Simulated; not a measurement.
C4H7N, SMILES `C#CCCN` at its PBE0-D4/def2-TZVP geometry, where that method's forces vanish. The species carries charge 0 and has multiplicity 1.

| atom | x (Å) | y (Å) | z (Å) |
| --- | --- | --- | --- |
| C1 | 0.323 | 2.440 | -1.357 |
| C2 | 0.270 | 1.273 | -1.077 |
| C3 | 0.199 | -0.128 | -0.704 |
| C4 | -0.107 | -0.327 | 0.778 |
| N5 | -0.135 | -1.746 | 1.085 |
| H6 | 0.374 | 3.471 | -1.614 |
| H7 | 1.143 | -0.628 | -0.939 |
| H8 | -0.573 | -0.622 | -1.306 |
| H9 | -1.034 | 0.211 | 1.023 |
| H10 | 0.691 | 0.137 | 1.365 |
| H11 | -0.206 | -1.895 | 2.083 |
| H12 | -0.945 | -2.186 | 0.664 |

(1) For each bond, give half the difference of the two atoms' forces along it (eV/Å; positive pushes the atoms apart) under PBE-D4, r2SCAN-D4, B3LYP-D4, ωB97M-V in def2-TZVPP. (An estimate is asked.)

## Answers

(1) The calculation gave: 
| bond | length (Å) | PBE-D4 | r2SCAN-D4 | B3LYP-D4 | ωB97M-V |
| --- | --- | --- | --- | --- | --- |
| C1–C2 | 1.201 | 0.97 | 0.35 | -0.07 | -0.37 |
| C1–H6 | 1.064 | -0.37 | -0.22 | -0.08 | 0.04 |
| C2–C3 | 1.451 | -0.59 | -0.20 | 0.13 | 0.47 |
| C3–C4 | 1.527 | 0.07 | 0.14 | 0.13 | 0.04 |
| C3–H7 | 1.094 | 0.15 | -0.02 | -0.09 | -0.16 |
| C3–H8 | 1.096 | 0.15 | -0.01 | -0.08 | -0.15 |
| C4–N5 | 1.452 | 0.10 | 0.18 | 0.24 | 0.26 |
| C4–H9 | 1.100 | 0.09 | -0.06 | -0.11 | -0.14 |
| C4–H10 | 1.093 | 0.10 | -0.07 | -0.12 | -0.13 |
| N5–H11 | 1.012 | 0.23 | 0.00 | -0.06 | -0.07 |
| N5–H12 | 1.013 | 0.24 | 0.00 | -0.04 | -0.07 |

B3LYP here is the variant with VWN-RPA as its local correlation; programs differ in this.

Program: an electronic-structure code.

Wall times of runs on this molecule (12 atoms): PBE-D4/def2-TZVPP single point, 3.8 s; PBE0-D4/def2-TZVPP single point, 3.8 s; B3LYP-D4/def2-TZVPP single point, 6.5 s; r2SCAN-D4/def2-TZVPP single point, 6.5 s; wB97M-V/def2-TZVPP single point, 15 s; PBE0-D4/def2-TZVP relaxation, 28 s. They ran on 4 threads of Arm Neoverse N1. The hosts were shared with other jobs. The program was a development build.
